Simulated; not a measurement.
**Smallest direct gap on the k points sampled of grey tin (α-Sn) at several levels of theory**

No measured gap is used here. Real grey tin is a zero-gap semimetal with inverted bands at Γ. The levels below, run without spin–orbit coupling, all open a gap instead.

**Question.** Put these levels in order of the smallest direct gap on the k points sampled that they give for grey tin (α-Sn), smallest first: Hartree–Fock, PBE0, r²SCAN0.

**Answer.** PBE0 (0.38 eV), r²SCAN0 (0.54 eV), Hartree–Fock (4.93 eV)

Computed values are for a static lattice. Levels without +SOC have no spin–orbit coupling; where heavier elements are present it shifts gaps, mostly down, and can invert bands.  Values are at the measured cell. Cutoffs differ between the levels. The program's density-functional and Hartree–Fock values are scalar-relativistic unless marked +SOC, with PAW data made under PBE.
